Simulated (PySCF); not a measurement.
PySCF input (BP86/def2-TZVPD):

```python
from pyscf import gto, scf, dft

mol = gto.M(
    atom='''
    C    -0.00530785   -0.03292262   -1.25255471
    Si    0.00176161   -0.01626018    0.52594046
    H    -0.90647034    0.32687280   -1.75455355
    H     0.90272032    0.29878124   -1.76148183
    H     0.02469593    1.23745090    1.43148183
    H    -1.20807042   -0.70031235    1.12295762
    H     1.19430902   -0.73761443    1.11375772
    ''',
    basis='def2-tzvpd',
    charge=-1,
    spin=0,
    verbose=4,
)

mf = dft.RKS(mol, xc='bp86').density_fit(auxbasis='def2-universal-jkfit')
mf.grids.level = 3
mf.conv_tol = 1e-9
mf.max_cycle = 100
mf.max_memory = 1500
mf.kernel()
if not mf.converged:
    mf = mf.newton()
    mf.kernel(mf.make_rdm1())
mf.analyze()
```

Output from SCF convergence through MO #107 (the remaining orbitals, populations, charges and dipole follow in the full log):

```
Extra cycle  E= -330.625651706858  delta_E= 5.23e-12  |g|= 5.62e-06  |ddm|= 1.67e-05
converged SCF energy = -330.625651706858
**** SCF Summaries ****
Total Energy =                        -330.625651706857639
Nuclear Repulsion Energy =              56.657392824767413
One-electron Energy =                 -573.498398434143382
Two-electron Energy =                  186.215353902518331
Two-electron Coulomb Energy =          214.606361075373911
DFT Exchange-Correlation Energy =      -28.391007172855570
HOMO-LUMO gap [eV] =                     2.586217143530774
**** MO energy ****
MO #1   energy= -65.2265100255581  occ= 2
MO #2   energy= -9.63972960661656  occ= 2
MO #3   energy= -4.83348931479979  occ= 2
MO #4   energy= -3.2447437121917   occ= 2
MO #5   energy= -3.24399963228319  occ= 2
MO #6   energy= -3.24097288008319  occ= 2
MO #7   energy= -0.37418045740516  occ= 2
MO #8   energy= -0.254209541611271 occ= 2
MO #9   energy= -0.146637466783471 occ= 2
MO #10  energy= -0.0975876965067468 occ= 2
MO #11  energy= -0.0925186135259827 occ= 2
MO #12  energy= -0.0799050016903403 occ= 2
MO #13  energy= 0.0546144027482676 occ= 2
MO #14  energy= 0.149656130561395  occ= 0
MO #15  energy= 0.153894715640862  occ= 0
MO #16  energy= 0.193103625956158  occ= 0
MO #17  energy= 0.19812269103911   occ= 0
MO #18  energy= 0.212284370615967  occ= 0
MO #19  energy= 0.213471868026024  occ= 0
MO #20  energy= 0.22404328122357   occ= 0
MO #21  energy= 0.224685564509292  occ= 0
MO #22  energy= 0.250481404727665  occ= 0
MO #23  energy= 0.255643456884032  occ= 0
MO #24  energy= 0.269377369677743  occ= 0
MO #25  energy= 0.277079456822667  occ= 0
MO #26  energy= 0.308303923483826  occ= 0
MO #27  energy= 0.320302605776996  occ= 0
MO #28  energy= 0.323695306951808  occ= 0
MO #29  energy= 0.327742799865288  occ= 0
MO #30  energy= 0.354549796637159  occ= 0
MO #31  energy= 0.359295421041955  occ= 0
MO #32  energy= 0.381080860433867  occ= 0
MO #33  energy= 0.386221950353582  occ= 0
MO #34  energy= 0.399484323847159  occ= 0
MO #35  energy= 0.415227814044154  occ= 0
MO #36  energy= 0.430186553958791  occ= 0
MO #37  energy= 0.438354015093291  occ= 0
MO #38  energy= 0.441058552277772  occ= 0
MO #39  energy= 0.444967838716871  occ= 0
MO #40  energy= 0.475832389390146  occ= 0
MO #41  energy= 0.476873996748527  occ= 0
MO #42  energy= 0.478391911376677  occ= 0
MO #43  energy= 0.493851578805168  occ= 0
MO #44  energy= 0.496893055930721  occ= 0
MO #45  energy= 0.510803934794429  occ= 0
MO #46  energy= 0.547535127677018  occ= 0
MO #47  energy= 0.557958950243716  occ= 0
MO #48  energy= 0.587952362652038  occ= 0
MO #49  energy= 0.5962264647553    occ= 0
MO #50  energy= 0.600933943777825  occ= 0
MO #51  energy= 0.611464085598663  occ= 0
MO #52  energy= 0.628432477502578  occ= 0
MO #53  energy= 0.634290125659663  occ= 0
MO #54  energy= 0.652639837676607  occ= 0
MO #55  energy= 0.65801629356369   occ= 0
MO #56  energy= 0.681697524305434  occ= 0
MO #57  energy= 0.749230061189281  occ= 0
MO #58  energy= 0.758437570618197  occ= 0
MO #59  energy= 0.796639129271725  occ= 0
MO #60  energy= 0.839612165985584  occ= 0
MO #61  energy= 0.846908923067211  occ= 0
MO #62  energy= 0.854141267072198  occ= 0
MO #63  energy= 0.87337711813865   occ= 0
MO #64  energy= 0.894647114415012  occ= 0
MO #65  energy= 1.02589248904643   occ= 0
MO #66  energy= 1.06471618286202   occ= 0
MO #67  energy= 1.14393678476831   occ= 0
MO #68  energy= 1.16352651216129   occ= 0
MO #69  energy= 1.16708812825565   occ= 0
MO #70  energy= 1.18451734162243   occ= 0
MO #71  energy= 1.28844783522181   occ= 0
MO #72  energy= 1.29613785596753   occ= 0
MO #73  energy= 1.33791426069995   occ= 0
MO #74  energy= 1.33953823577311   occ= 0
MO #75  energy= 1.35574862141181   occ= 0
MO #76  energy= 1.36710384384031   occ= 0
MO #77  energy= 1.436926733201     occ= 0
MO #78  energy= 1.44465387694238   occ= 0
MO #79  energy= 1.53005735983727   occ= 0
MO #80  energy= 1.58146690718821   occ= 0
MO #81  energy= 1.58506348174347   occ= 0
MO #82  energy= 1.67310220029097   occ= 0
MO #83  energy= 1.68389924843582   occ= 0
MO #84  energy= 1.83155750196144   occ= 0
MO #85  energy= 1.85586030033824   occ= 0
MO #86  energy= 1.88045413632613   occ= 0
MO #87  energy= 1.90622783716661   occ= 0
MO #88  energy= 2.03141686693841   occ= 0
MO #89  energy= 2.03262825882075   occ= 0
MO #90  energy= 2.04260452597433   occ= 0
MO #91  energy= 2.0792585054015    occ= 0
MO #92  energy= 2.08896859392615   occ= 0
MO #93  energy= 2.11062685085829   occ= 0
MO #94  energy= 2.16375191894238   occ= 0
MO #95  energy= 2.19510296060533   occ= 0
MO #96  energy= 2.23013013799367   occ= 0
MO #97  energy= 2.42262966641069   occ= 0
MO #98  energy= 2.44225610975677   occ= 0
MO #99  energy= 2.5227867547342    occ= 0
MO #100 energy= 2.55466885606522   occ= 0
MO #101 energy= 2.62274205972678   occ= 0
MO #102 energy= 2.71069012063289   occ= 0
MO #103 energy= 2.73249761681794   occ= 0
MO #104 energy= 2.82529197610326   occ= 0
MO #105 energy= 2.91495218411368   occ= 0
MO #106 energy= 2.97227983573275   occ= 0
MO #107 energy= 3.03773667737757   occ= 0
```
